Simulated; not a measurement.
## Volume per atom (Å³) in related cells

A. Rh (fcc, Fm-3m)
B. Mo (bcc, Im-3m)
C. Ru (hcp, P6₃/mmc)

Computed with an electronic-structure code (plane waves, PAW), its PAW set soft_1. Each column's cells are at rest at that level; cells on a host keep its relaxed lattice. Cells are local rest points, mostly with their start's symmetry.

```csv
system,PBE
A,14.07
B,15.79
C,13.77
```

With PBE the value is lowest for C and highest for B.

The program is a code for electronic structure.
